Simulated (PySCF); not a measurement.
These 6 structures share the formula C4H7Cl. Level of theory: PySCF 2.14.0, PBE0-D3(BJ)/def2-SVP geometry optimisation, gas phase. Energies are electronic, without zero-point or thermal terms, for one conformer each. No frequencies were run at this level. Point groups hold within 0.08 Å.

Question: Order them by energy at this level, lowest first, and give relative energies in kcal/mol.
A. `[CH2:1]=[CH:2][C@H:3]([CH3:4])[Cl:5]` with C1–C2–C3–C4 -122° (3-chloro-1-butene)
B. `CC1(Cl)CC1`
C. `[Cl:1][CH:2]1[CH2:3][CH2:4][CH2:5]1` with Cl1–C2–C3–C4 142°, C2–C3–C4–C5 -20°, C3–C4–C5–C2 20°, Cl1–C2–C5–C4 -142°
D. `[CH2:1]=[C:2]([CH3:3])[CH2:4][Cl:5]` with C1–C2–C4–Cl5 -120°
E. `C/C=C(/C)Cl`
F. `[CH3:1]/[CH:2]=[CH:3]\[CH2:4][Cl:5]` with C2–C3–C4–Cl5 117°

Answer: E (0.0), C (4.1), D (4.9), A (6.3), B (6.4), F (6.7).

Neighbours under 2.5 kcal/mol apart (ClC1CCC1 and C=C(C)CCl; C=C(C)CCl and C=C[C@H](C)Cl; C=C[C@H](C)Cl and CC1(Cl)CC1; CC1(Cl)CC1 and C/C=C\CCl) can change places with a better method, another conformer or zero-point energy.

```
       SMILES      E (Eh)  E rel (kcal/mol)  dipole (D)  point group      A, B, C (MHz)
  C/C=C(/C)Cl  -616.23332               0.0        1.51           Cs   4948, 3353, 2050
     ClC1CCC1  -616.22672               4.1        2.02           Cs  10159, 2530, 2207
    C=C(C)CCl  -616.22557               4.9        1.72           C1   7165, 2412, 2018
C=C[C@H](C)Cl  -616.22331               6.3        1.96           C1   5653, 2779, 2033
   CC1(Cl)CC1  -616.22310               6.4        1.84           Cs   5711, 3500, 2668
    C/C=C\CCl  -616.22258               6.7        2.25           C1  10128, 1750, 1655
```

Q: How do the relative energies change in single points at PBE0/pcSseg-1 (no added dispersion term) on the same geometries?

A: 
```
       SMILES  PBE0-D3(BJ)/def2-SVP (kcal/mol)  PBE0/pcSseg-1 (kcal/mol)  shift
  C/C=C(/C)Cl                              0.0                       0.0    0.0
     ClC1CCC1                              4.1                       4.6   +0.5
    C=C(C)CCl                              4.9                       3.9   -1.0
C=C[C@H](C)Cl                              6.3                       4.9   -1.4
   CC1(Cl)CC1                              6.4                       6.9   +0.5
    C/C=C\CCl                              6.7                       5.3   -1.4
```

Each column counts from its own lowest isomer. The lowest isomer stays, but the order above it changes; the largest shift is 1.4 kcal/mol.

Q: As an exercise, what shares would exp(−E/RT) give at 500 K from these electronic energies alone (no entropy, no degeneracies)?

A: RT = 0.994 kcal/mol: C/C=C(/C)Cl 97.3 %, ClC1CCC1 1.5 %, C=C(C)CCl 0.7 %, C=C[C@H](C)Cl 0.2 %, CC1(Cl)CC1 0.2 %, C/C=C\CCl 0.1 %.

Wall-clock times with 12 atoms in the input: PBE0/pcSseg-1 NMR shielding (6 runs), 7.6 to 9.5 s each; PBE0-D3(BJ)/def2-SVP geometry optimisation (6 runs), 12 to 41 s each. They ran on one thread of Intel Xeon 6975P-C (where recorded). This isn't a like-for-like benchmark. Some hosts were shared, so the times are rough.
